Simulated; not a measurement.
Species: sum formula AlO$_{3}$H$_{3}$ (charge 0, singlet). SMILES: [OH][Al]([OH])[OH]
Structure (B3LYP-D3(BJ)/def2-TZVP minimum search):
```
Al
O 1 1.6928
H 2 0.9580 1 122.93
O 1 1.6928 2 120.00 3 180.00
H 4 0.9580 1 122.93 2 0.00
O 1 1.6928 2 120.00 3 0.00
H 6 0.9580 1 122.93 2 -180.00
```


Wanted: enthalpy of formation at 298 K (from the atomisation energy, B3LYP-D3(BJ)/def2-TZVP harmonic zero-point and thermal terms from the program, and the atoms' enthalpies of formation in the G2/97 table; no spin-orbit terms, and no core term in the frozen-core levels), in kcal/mol. Correlated levels leave the core frozen unless marked. Open shells are spin-unrestricted. Spin-orbit coupling is left out. No relativistic terms. The coupled-cluster limit lacks core correlation, which all-electron functionals hold. CBS(X,Y): correlation extrapolated as X^-3; Hartree-Fock from the larger set (for Q and 5 zeta extrapolated as (X+1)exp(-9√X)).

```
level                      program  enthalpy of formation at 298 K (kcal/mol)
------------------  --------------  -----------------------------------------
HF/cc-pV(T+d)Z             unnamed                                      -26.5
SVWN5/def2-TZVPD           unnamed                                     -329.9
PBE/def2-TZVPD             unnamed                                     -234.9
r2SCAN/def2-TZVPD          unnamed                                     -231.0
PBE0/STO-3G                unnamed                                     -212.8
PBE0/def2-SVP              unnamed                                     -206.3
PBE0-D4/def2-TZVPD  unnamed + dftd4                                     -217.1
```

Problem. Predict the CCSD(T)/CBS(cc-pV(Q+d)Z,cc-pV(5+d)Z) result.

Solution. -239.0 kcal/mol
